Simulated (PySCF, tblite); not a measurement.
# C3H7NS: deprotonation, part 3 of 3

tblite 0.8.0 and PySCF 2.14.0. Atoms count from 0.

## 22. Single point (C₃H₆NS−, CN(C)[C-]=S, multiplicity 1): M06-L/aug-cc-pVDZ

Geometry: PBE0-D3(BJ)/ma-def2-SVP.

Job settings and geometry (Å):

```
{"job": {"kind": "sp", "xc": "M06-L", "basis": "aug-cc-pVDZ", "grid": 4}, "charge": -1, "multiplicity": 1}
C      1.231275    -0.408009     0.420105
N     -0.099742    -0.141036    -0.051132
C     -0.430710     1.265908    -0.131749
C     -0.897727    -1.193645    -0.376507
S     -2.473470    -0.846732    -0.934375
H      1.360263    -1.499134     0.437869
H      1.393682    -0.000169     1.439591
H      1.999426     0.043888    -0.241775
H     -1.470452     1.338317    -0.494518
H      0.244796     1.795810    -0.830962
H     -0.344792     1.753669     0.858378
```

Log:

```text
coarse grid: 41808 points
cycle   1  E = -570.7200392747  dE =  3.705e-01  |g| = 5.418e-01  |ddm| = 7.471e+00
cycle   2  E = -566.9082028610  dE =  3.812e+00  |g| = 2.500e+00  |ddm| = 9.586e+01
cycle   3  E = -570.8206460988  dE = -3.912e+00  |g| = 2.791e-01  |ddm| = 9.582e+01
cycle   4  E = -570.8340340246  dE = -1.339e-02  |g| = 1.572e-01  |ddm| = 1.827e+00
cycle   5  E = -570.8396719240  dE = -5.638e-03  |g| = 3.984e-02  |ddm| = 8.014e-01
cycle   6  E = -570.8397481821  dE = -7.626e-05  |g| = 3.780e-02  |ddm| = 2.622e-01
cycle   7  E = -570.8401926677  dE = -4.445e-04  |g| = 4.115e-03  |ddm| = 1.222e-01
cycle   8  E = -570.8401970456  dE = -4.378e-06  |g| = 2.303e-03  |ddm| = 5.530e-02
final grid: 236640 points
cycle   9  E = -570.8404191638  dE = -2.363e-06  |g| = 3.805e-03  |ddm| = 7.686e-02
cycle  10  E = -570.8404010072  dE =  1.816e-05  |g| = 8.596e-03  |ddm| = 6.145e-02
cycle  11  E = -570.8404235263  dE = -2.252e-05  |g| = 9.560e-04  |ddm| = 4.214e-02
cycle  12  E = -570.8404237798  dE = -2.535e-07  |g| = 3.086e-04  |ddm| = 3.348e-03
cycle  13  E = -570.8404238039  dE = -2.410e-08  |g| = 1.140e-04  |ddm| = 1.005e-03
cycle  14  E = -570.8404238075  dE = -3.552e-09  |g| = 2.823e-05  |ddm| = 6.374e-04
converged SCF energy = -570.8404238075
```

Wall time 38 s (1 thread of Arm Neoverse V1, shared host).

## 23. Deprotonation: M06-L/aug-cc-pVDZ

This step combines the energies above: geometries from PBE0-D3(BJ)/ma-def2-SVP, zero-point and thermal terms from PBE0-D3(BJ)/ma-def2-SVP.

Job settings and geometry (Å):

```
{"job": {"kind": "ac", "geom": {"xc": "PBE0", "basis": "ma-def2-SVP", "d3": "d3bj", "grid": 1}, "hess": 1, "level": {"xc": "M06-L", "basis": "aug-cc-pVDZ", "grid": 4}}, "charge": 0, "multiplicity": 1}
C      1.239166    -0.408667     0.455679
N     -0.087193    -0.121400    -0.035344
C     -0.435932     1.273295    -0.157525
C     -0.936755    -1.104651    -0.364378
S     -2.474363    -0.979695    -0.943361
H      1.396644    -1.494178     0.495645
H      1.378715     0.005583     1.468266
H      2.003673     0.033904    -0.204692
H     -1.474474     1.347831    -0.504744
H      0.228671     1.772454    -0.881956
H     -0.334916     1.777629     0.817184
H     -0.495224    -2.100563    -0.205681
```

Output (the driver's rows laid out field by field):

```text
deprotonation site by site, M06-L/aug-cc-pVDZ // PBE0-D3(BJ)/ma-def2-SVP

row 1
  formula                 C3H6NS
  charge                  -1
  multiplicity            1
  smiles                  [CH2-]N(C)C=S
  kept                    yes
  pieces                  1
  point_group             C1
  atom                    0
  element                 C
  electronic              1623.56
  enthalpy                1590.82
  free_energy             1560.65
  share_gas               0.9955

row 2
  formula                 C3H6NS
  charge                  -1
  multiplicity            1
  smiles                  CN(C)[C-]=S
  kept                    yes
  pieces                  1
  point_group             Cs
  atom                    3
  element                 C
  electronic              1637.28
  enthalpy                1604.86
  free_energy             1574.01
  share_gas               0.004544
```

It took 2 min on 1 thread of Arm Neoverse V1, shared host.

Energy needed to remove a proton (kJ/mol, gas phase, 298 K for the thermal columns):

```csv
site,product,electronic,enthalpy,free energy
C0,[CH2-]N(C)C=S,1623.6,1590.8,1560.7
C3,CN(C)[C-]=S,1637.3,1604.9,1574.0
```

## 24. Single point (C₃H₇NS): M06-L/ma-def2-TZVP

Geometry: PBE0-D3(BJ)/ma-def2-SVP.

The job, as its differences from that of step 23:

```diff
@@ -1,2 +1,2 @@
-{"job": {"kind": "ac", "geom": {"xc": "PBE0", "basis": "ma-def2-SVP", "d3": "d3bj", "grid": 1}, "hess": 1, "level": {"xc": "M06-L", "basis": "aug-cc-pVDZ", "grid": 4}}, "charge": 0, "multiplicity": 1}
+{"job": {"kind": "sp", "xc": "M06-L", "basis": "ma-def2-TZVP", "grid": 3}, "charge": 0, "multiplicity": 1}
 C      1.239166    -0.408667     0.455679
```

Log:

```text
coarse grid: 44280 points
cycle   1  E = -571.4501219203  dE =  3.805e-01  |g| = 4.382e-01  |ddm| = 2.706e+00
cycle   2  E = -571.2646689149  dE =  1.855e-01  |g| = 8.945e-01  |ddm| = 2.764e+00
cycle   3  E = -571.4904998289  dE = -2.258e-01  |g| = 2.833e-01  |ddm| = 2.144e+00
cycle   4  E = -571.5116739710  dE = -2.117e-02  |g| = 5.964e-02  |ddm| = 3.115e-01
cycle   5  E = -571.5126662020  dE = -9.922e-04  |g| = 1.629e-02  |ddm| = 8.398e-02
cycle   6  E = -571.5127205847  dE = -5.438e-05  |g| = 7.883e-03  |ddm| = 2.162e-02
cycle   7  E = -571.5127330666  dE = -1.248e-05  |g| = 2.889e-03  |ddm| = 6.923e-03
cycle   8  E = -571.5127349875  dE = -1.921e-06  |g| = 7.086e-04  |ddm| = 3.951e-03
final grid: 143792 points
cycle   9  E = -571.5129423822  dE = -6.860e-06  |g| = 2.826e-03  |ddm| = 2.942e-02
cycle  10  E = -571.5129334530  dE =  8.929e-06  |g| = 6.361e-03  |ddm| = 8.810e-03
cycle  11  E = -571.5129438773  dE = -1.042e-05  |g| = 1.312e-03  |ddm| = 7.623e-03
cycle  12  E = -571.5129443870  dE = -5.097e-07  |g| = 1.731e-04  |ddm| = 1.901e-03
cycle  13  E = -571.5129443898  dE = -2.872e-09  |g| = 1.285e-04  |ddm| = 3.207e-04
cycle  14  E = -571.5129443936  dE = -3.820e-09  |g| = 3.998e-05  |ddm| = 1.396e-04
converged SCF energy = -571.5129443936
```

Wall time 39 s (1 thread of Arm Neoverse V1, shared host).

## 25. Single point (C3H6NS−, [CH2-]N(C)C=S, multiplicity 1): M06-L/ma-def2-TZVP

Geometry: PBE0-D3(BJ)/ma-def2-SVP.

Job settings and geometry (Å):

```
{"job": {"kind": "sp", "xc": "M06-L", "basis": "ma-def2-TZVP", "grid": 3}, "charge": -1, "multiplicity": 1}
C      1.332397    -0.085920     0.414618
N     -0.027022    -0.013684     0.015707
C     -0.456409     1.273354    -0.484691
C     -0.857845    -1.041071    -0.088898
S     -2.364178    -1.101994    -0.889216
H      1.578544    -1.087841     0.797286
H      1.576904     0.715524     1.132755
H     -1.533831     1.400764    -0.308522
H     -0.277809     1.338215    -1.570584
H      0.130664     2.054786     0.017498
H     -0.452853    -1.956574     0.364368
```

Log:

```text
coarse grid: 41808 points
cycle   1  E = -570.7719806312  dE =  3.999e-01  |g| = 5.818e-01  |ddm| = 2.712e+00
cycle   2  E = -570.0340632740  dE =  7.379e-01  |g| = 1.226e+00  |ddm| = 5.647e+01
cycle   3  E = -570.8404434017  dE = -8.064e-01  |g| = 3.827e-01  |ddm| = 5.644e+01
cycle   4  E = -570.8793116098  dE = -3.887e-02  |g| = 1.669e-01  |ddm| = 6.331e-01
cycle   5  E = -570.8814075729  dE = -2.096e-03  |g| = 1.622e-01  |ddm| = 4.634e-01
cycle   6  E = -570.8891420778  dE = -7.735e-03  |g| = 4.707e-02  |ddm| = 3.146e-01
cycle   7  E = -570.8896228858  dE = -4.808e-04  |g| = 2.855e-02  |ddm| = 2.064e-01
cycle   8  E = -570.8898370302  dE = -2.141e-04  |g| = 8.868e-03  |ddm| = 9.398e-02
cycle   9  E = -570.8898542893  dE = -1.726e-05  |g| = 3.745e-03  |ddm| = 4.582e-02
cycle  10  E = -570.8898572458  dE = -2.957e-06  |g| = 2.410e-03  |ddm| = 2.338e-02
final grid: 133984 points
cycle  11  E = -570.8903409387  dE =  1.360e-06  |g| = 5.530e-03  |ddm| = 5.496e-02
cycle  12  E = -570.8902319526  dE =  1.090e-04  |g| = 1.837e-02  |ddm| = 3.875e-02
cycle  13  E = -570.8903507045  dE = -1.188e-04  |g| = 2.514e-03  |ddm| = 2.920e-02
cycle  14  E = -570.8903521066  dE = -1.402e-06  |g| = 2.944e-04  |ddm| = 2.915e-03
cycle  15  E = -570.8903521223  dE = -1.569e-08  |g| = 1.338e-04  |ddm| = 8.204e-04
cycle  16  E = -570.8903521258  dE = -3.459e-09  |g| = 7.574e-05  |ddm| = 5.477e-04
converged SCF energy = -570.8903521258
```

It took 39 s on 1 thread of Arm Neoverse V1, shared host.

## 26. Single point (C₃H₆NS−, CN(C)[C-]=S, multiplicity 1): M06-L/ma-def2-TZVP

Geometry: PBE0-D3(BJ)/ma-def2-SVP.

Job settings and geometry (Å):

```
{"job": {"kind": "sp", "xc": "M06-L", "basis": "ma-def2-TZVP", "grid": 3}, "charge": -1, "multiplicity": 1}
C      1.231275    -0.408009     0.420105
N     -0.099742    -0.141036    -0.051132
C     -0.430710     1.265908    -0.131749
C     -0.897727    -1.193645    -0.376507
S     -2.473470    -0.846732    -0.934375
H      1.360263    -1.499134     0.437869
H      1.393682    -0.000169     1.439591
H      1.999426     0.043888    -0.241775
H     -1.470452     1.338317    -0.494518
H      0.244796     1.795810    -0.830962
H     -0.344792     1.753669     0.858378
```

Log:

```text
coarse grid: 41808 points
cycle   1  E = -570.7552157388  dE =  3.468e-01  |g| = 5.656e-01  |ddm| = 2.813e+00
cycle   2  E = -567.7017098284  dE =  3.054e+00  |g| = 2.437e+00  |ddm| = 5.238e+01
cycle   3  E = -570.8639272984  dE = -3.162e+00  |g| = 2.931e-01  |ddm| = 5.205e+01
cycle   4  E = -570.8773955673  dE = -1.347e-02  |g| = 1.627e-01  |ddm| = 1.333e+00
cycle   5  E = -570.8839001426  dE = -6.505e-03  |g| = 2.649e-02  |ddm| = 9.686e-01
cycle   6  E = -570.8838035186  dE =  9.662e-05  |g| = 3.153e-02  |ddm| = 3.391e-01
cycle   7  E = -570.8840998862  dE = -2.964e-04  |g| = 7.527e-03  |ddm| = 7.057e-02
cycle   8  E = -570.8841128670  dE = -1.298e-05  |g| = 2.901e-03  |ddm| = 3.213e-02
cycle   9  E = -570.8841143916  dE = -1.525e-06  |g| = 1.524e-03  |ddm| = 1.169e-02
final grid: 133984 points
cycle  10  E = -570.8843432543  dE = -1.988e-06  |g| = 5.313e-03  |ddm| = 3.705e-02
cycle  11  E = -570.8843168109  dE =  2.644e-05  |g| = 1.177e-02  |ddm| = 2.010e-02
cycle  12  E = -570.8843496781  dE = -3.287e-05  |g| = 9.521e-04  |ddm| = 2.136e-02
cycle  13  E = -570.8843499220  dE = -2.438e-07  |g| = 2.952e-04  |ddm| = 4.415e-03
cycle  14  E = -570.8843499363  dE = -1.429e-08  |g| = 1.845e-04  |ddm| = 1.359e-03
cycle  15  E = -570.8843499465  dE = -1.021e-08  |g| = 2.450e-05  |ddm| = 1.652e-03
cycle  16  E = -570.8843499466  dE = -1.442e-10  |g| = 1.217e-05  |ddm| = 1.636e-04
converged SCF energy = -570.8843499466
```

Wall time 40 s (1 thread of Arm Neoverse V1, shared host).

## 27. Deprotonation: M06-L/ma-def2-TZVP

This step combines the energies above: geometries from PBE0-D3(BJ)/ma-def2-SVP, zero-point and thermal terms from PBE0-D3(BJ)/ma-def2-SVP.

Job settings and geometry (Å):

```
{"job": {"kind": "ac", "geom": {"xc": "PBE0", "basis": "ma-def2-SVP", "d3": "d3bj", "grid": 1}, "hess": 1, "level": {"xc": "M06-L", "basis": "ma-def2-TZVP", "grid": 3}}, "charge": 0, "multiplicity": 1}
C      1.239166    -0.408667     0.455679
N     -0.087193    -0.121400    -0.035344
C     -0.435932     1.273295    -0.157525
C     -0.936755    -1.104651    -0.364378
S     -2.474363    -0.979695    -0.943361
H      1.396644    -1.494178     0.495645
H      1.378715     0.005583     1.468266
H      2.003673     0.033904    -0.204692
H     -1.474474     1.347831    -0.504744
H      0.228671     1.772454    -0.881956
H     -0.334916     1.777629     0.817184
H     -0.495224    -2.100563    -0.205681
```

Output (the driver's rows laid out field by field):

```text
deprotonation site by site, M06-L/ma-def2-TZVP // PBE0-D3(BJ)/ma-def2-SVP

row 1
  formula                 C3H6NS
  charge                  -1
  multiplicity            1
  smiles                  [CH2-]N(C)C=S
  kept                    yes
  pieces                  1
  point_group             C1
  atom                    0
  element                 C
  electronic              1634.62
  enthalpy                1601.88
  free_energy             1571.71
  share_gas               0.998

row 2
  formula                 C3H6NS
  charge                  -1
  multiplicity            1
  smiles                  CN(C)[C-]=S
  kept                    yes
  pieces                  1
  point_group             Cs
  atom                    3
  element                 C
  electronic              1650.37
  enthalpy                1617.96
  free_energy             1587.11
  share_gas               0.002001
```

It took 2 min on 1 thread of Arm Neoverse V1, shared host.

Energy needed to remove a proton (kJ/mol, gas phase, 298 K for the thermal columns):

```
site        product  electronic  enthalpy  free energy
  C0  [CH2-]N(C)C=S      1634.6    1601.9       1571.7
  C3    CN(C)[C-]=S      1650.4    1618.0       1587.1
```

## 28. Single point (C3H7NS): M06/aug-cc-pVDZ

Geometry: PBE0-D3(BJ)/ma-def2-SVP.

The job, as its differences from that of step 27:

```diff
@@ -1,2 +1,2 @@
-{"job": {"kind": "ac", "geom": {"xc": "PBE0", "basis": "ma-def2-SVP", "d3": "d3bj", "grid": 1}, "hess": 1, "level": {"xc": "M06-L", "basis": "ma-def2-TZVP", "grid": 3}}, "charge": 0, "multiplicity": 1}
+{"job": {"kind": "sp", "xc": "M06", "basis": "aug-cc-pVDZ", "grid": 1}, "charge": 0, "multiplicity": 1}
 C      1.239166    -0.408667     0.455679
```

Log:

```text
final grid: 44280 points
cycle   1  E = -571.2820064954  dE =  6.046e-01  |g| = 3.946e-01  |ddm| = 8.691e+00
cycle   2  E = -571.1496898372  dE =  1.323e-01  |g| = 7.946e-01  |ddm| = 2.548e+00
cycle   3  E = -571.3352929352  dE = -1.856e-01  |g| = 1.225e-01  |ddm| = 1.472e+00
cycle   4  E = -571.3391613539  dE = -3.868e-03  |g| = 3.396e-02  |ddm| = 3.230e-01
cycle   5  E = -571.3394784613  dE = -3.171e-04  |g| = 6.232e-03  |ddm| = 8.675e-02
cycle   6  E = -571.3394888762  dE = -1.041e-05  |g| = 2.791e-03  |ddm| = 1.688e-02
cycle   7  E = -571.3394905067  dE = -1.631e-06  |g| = 8.439e-04  |ddm| = 5.872e-03
cycle   8  E = -571.3394906940  dE = -1.873e-07  |g| = 3.415e-04  |ddm| = 2.418e-03
cycle   9  E = -571.3394907200  dE = -2.600e-08  |g| = 7.652e-05  |ddm| = 7.861e-04
cycle  10  E = -571.3394907216  dE = -1.544e-09  |g| = 1.494e-05  |ddm| = 2.875e-04
converged SCF energy = -571.3394907216
```

It took 8.7 s on 1 thread of Arm Neoverse V1, shared host; peak memory 0.66 GiB.

## 29. Single point (C3H6NS−, [CH2-]N(C)C=S, multiplicity 1): M06/aug-cc-pVDZ

Geometry: PBE0-D3(BJ)/ma-def2-SVP.

Job settings and geometry (Å):

```
{"job": {"kind": "sp", "xc": "M06", "basis": "aug-cc-pVDZ", "grid": 1}, "charge": -1, "multiplicity": 1}
C      1.332397    -0.085920     0.414618
N     -0.027022    -0.013684     0.015707
C     -0.456409     1.273354    -0.484691
C     -0.857845    -1.041071    -0.088898
S     -2.364178    -1.101994    -0.889216
H      1.578544    -1.087841     0.797286
H      1.576904     0.715524     1.132755
H     -1.533831     1.400764    -0.308522
H     -0.277809     1.338215    -1.570584
H      0.130664     2.054786     0.017498
H     -0.452853    -1.956574     0.364368
```

Log:

```text
final grid: 41808 points
cycle   1  E = -570.6355430920  dE =  5.652e-01  |g| = 4.950e-01  |ddm| = 7.716e+00
cycle   2  E = -570.0279325070  dE =  6.076e-01  |g| = 1.048e+00  |ddm| = 5.215e+01
cycle   3  E = -570.6961193572  dE = -6.682e-01  |g| = 2.999e-01  |ddm| = 5.211e+01
cycle   4  E = -570.7199168603  dE = -2.380e-02  |g| = 1.142e-01  |ddm| = 6.997e-01
cycle   5  E = -570.7232796709  dE = -3.363e-03  |g| = 8.242e-02  |ddm| = 1.226e+00
cycle   6  E = -570.7251233911  dE = -1.844e-03  |g| = 2.483e-02  |ddm| = 6.128e-01
cycle   7  E = -570.7253070258  dE = -1.836e-04  |g| = 1.214e-02  |ddm| = 3.145e-01
cycle   8  E = -570.7253476852  dE = -4.066e-05  |g| = 3.526e-03  |ddm| = 1.198e-01
cycle   9  E = -570.7253512913  dE = -3.606e-06  |g| = 1.435e-03  |ddm| = 6.376e-02
cycle  10  E = -570.7253517298  dE = -4.385e-07  |g| = 1.016e-03  |ddm| = 3.231e-02
cycle  11  E = -570.7253520689  dE = -3.392e-07  |g| = 1.563e-04  |ddm| = 9.253e-03
cycle  12  E = -570.7253520757  dE = -6.725e-09  |g| = 9.678e-05  |ddm| = 3.524e-03
converged SCF energy = -570.7253520757
```

Wall time 8.5 s (1 thread of Arm Neoverse V1, shared host).

## 30. Single point (C3H6NS−, CN(C)[C-]=S, multiplicity 1): M06/aug-cc-pVDZ

Geometry: PBE0-D3(BJ)/ma-def2-SVP.

Job settings and geometry (Å):

```
{"job": {"kind": "sp", "xc": "M06", "basis": "aug-cc-pVDZ", "grid": 1}, "charge": -1, "multiplicity": 1}
C      1.231275    -0.408009     0.420105
N     -0.099742    -0.141036    -0.051132
C     -0.430710     1.265908    -0.131749
C     -0.897727    -1.193645    -0.376507
S     -2.473470    -0.846732    -0.934375
H      1.360263    -1.499134     0.437869
H      1.393682    -0.000169     1.439591
H      1.999426     0.043888    -0.241775
H     -1.470452     1.338317    -0.494518
H      0.244796     1.795810    -0.830962
H     -0.344792     1.753669     0.858378
```

Log:

```text
final grid: 41808 points
cycle   1  E = -570.6250923517  dE =  4.963e-01  |g| = 4.740e-01  |ddm| = 7.574e+00
cycle   2  E = -568.5987292255  dE =  2.026e+00  |g| = 1.870e+00  |ddm| = 3.907e+01
cycle   3  E = -570.7155261184  dE = -2.117e+00  |g| = 1.885e-01  |ddm| = 3.889e+01
cycle   4  E = -570.7222341074  dE = -6.708e-03  |g| = 1.112e-01  |ddm| = 1.608e+00
cycle   5  E = -570.7247983425  dE = -2.564e-03  |g| = 3.654e-02  |ddm| = 6.370e-01
cycle   6  E = -570.7250899851  dE = -2.916e-04  |g| = 1.936e-02  |ddm| = 1.756e-01
cycle   7  E = -570.7251976698  dE = -1.077e-04  |g| = 2.711e-03  |ddm| = 8.716e-02
cycle   8  E = -570.7251995705  dE = -1.901e-06  |g| = 1.684e-03  |ddm| = 2.931e-02
cycle   9  E = -570.7252002115  dE = -6.410e-07  |g| = 5.033e-04  |ddm| = 7.315e-03
cycle  10  E = -570.7252002820  dE = -7.052e-08  |g| = 1.320e-04  |ddm| = 3.196e-03
cycle  11  E = -570.7252002875  dE = -5.524e-09  |g| = 2.170e-05  |ddm| = 1.281e-03
converged SCF energy = -570.7252002875
```

It took 8.2 s on 1 thread of Arm Neoverse V1, shared host.

## 31. Deprotonation: M06/aug-cc-pVDZ

This step combines the energies above: geometries from PBE0-D3(BJ)/ma-def2-SVP, zero-point and thermal terms from PBE0-D3(BJ)/ma-def2-SVP.

Job settings and geometry (Å):

```
{"job": {"kind": "ac", "geom": {"xc": "PBE0", "basis": "ma-def2-SVP", "d3": "d3bj", "grid": 1}, "hess": 1, "level": {"xc": "M06", "basis": "aug-cc-pVDZ", "grid": 1}}, "charge": 0, "multiplicity": 1}
C      1.239166    -0.408667     0.455679
N     -0.087193    -0.121400    -0.035344
C     -0.435932     1.273295    -0.157525
C     -0.936755    -1.104651    -0.364378
S     -2.474363    -0.979695    -0.943361
H      1.396644    -1.494178     0.495645
H      1.378715     0.005583     1.468266
H      2.003673     0.033904    -0.204692
H     -1.474474     1.347831    -0.504744
H      0.228671     1.772454    -0.881956
H     -0.334916     1.777629     0.817184
H     -0.495224    -2.100563    -0.205681
```

Output (the driver's rows laid out field by field):

```text
deprotonation site by site, M06/aug-cc-pVDZ // PBE0-D3(BJ)/ma-def2-SVP

row 1
  formula                 C3H6NS
  charge                  -1
  multiplicity            1
  smiles                  [CH2-]N(C)C=S
  kept                    yes
  pieces                  1
  point_group             C1
  atom                    0
  element                 C
  electronic              1612.42
  enthalpy                1579.69
  free_energy             1549.51
  share_gas               0.504

row 2
  formula                 C3H6NS
  charge                  -1
  multiplicity            1
  smiles                  CN(C)[C-]=S
  kept                    yes
  pieces                  1
  point_group             Cs
  atom                    3
  element                 C
  electronic              1612.82
  enthalpy                1580.4
  free_energy             1549.55
  share_gas               0.496
```

It took 26 s on 1 thread of Arm Neoverse V1, shared host.

Energy needed to remove a proton (kJ/mol, gas phase, 298 K for the thermal columns):

| site | product | electronic | enthalpy | free energy |
| --- | --- | --- | --- | --- |
| C0 | [CH2-]N(C)C=S | 1612.4 | 1579.7 | 1549.5 |
| C3 | CN(C)[C-]=S | 1612.8 | 1580.4 | 1549.5 |

## 32. Outcome

What follows sums up all 3 parts.

| quantity | value |
| --- | --- |
| strongest single infrared mode (GFN2-xTB) | 1529 cm⁻¹, 292 km/mol |
| zero-point energy (GFN2-xTB) | 60.8 kcal/mol |
| rotational constants (main isotopes) | 9.03, 2.41, 1.95 GHz |
| ΔH of deprotonation, C0 (wB97X-D3(BJ)/ma-def2-TZVP) | 1617.1 kJ/mol |
| ΔH of deprotonation, C3 (wB97X-D3(BJ)/ma-def2-TZVP) | 1611.4 kJ/mol |
| ΔH of deprotonation, C0 (M06-L/aug-cc-pVDZ) | 1590.8 kJ/mol |
| ΔH of deprotonation, C3 (M06-L/aug-cc-pVDZ) | 1604.9 kJ/mol |
| ΔH of deprotonation, C0 (M06-L/ma-def2-TZVP) | 1601.9 kJ/mol |
| ΔH of deprotonation, C3 (M06-L/ma-def2-TZVP) | 1618.0 kJ/mol |
| ΔH of deprotonation, C0 (M06/aug-cc-pVDZ) | 1579.7 kJ/mol |
| ΔH of deprotonation, C3 (M06/aug-cc-pVDZ) | 1580.4 kJ/mol |

**Reading.** No mode is imaginary among the 30: a minimum at this level. The strongest single mode, at 1529 cm⁻¹, is spread over many atoms; the largest shares are those of N1, C3. Unscaled tight-binding wavenumbers are off by several per cent, some by more. Its intensities can rank the bands wrongly. Over 3 steps the energy fell by 0.037 eV; of the close pairs, C3–H11 changed most, 1.087 to 1.101 Å (PBE0/ma-def2-SVP). At wB97X-D3(BJ)/ma-def2-TZVP the ΔH of deprotonation runs from 1611.4 kJ/mol (C3) to 1617.1 kJ/mol (C0). At M06-L/aug-cc-pVDZ the ΔH of deprotonation runs from 1590.8 kJ/mol (C0) to 1604.9 kJ/mol (C3). At M06-L/ma-def2-TZVP the ΔH of deprotonation runs from 1601.9 kJ/mol (C0) to 1618.0 kJ/mol (C3). At M06/aug-cc-pVDZ the ΔH of deprotonation runs from 1579.7 kJ/mol (C0) to 1580.4 kJ/mol (C3).
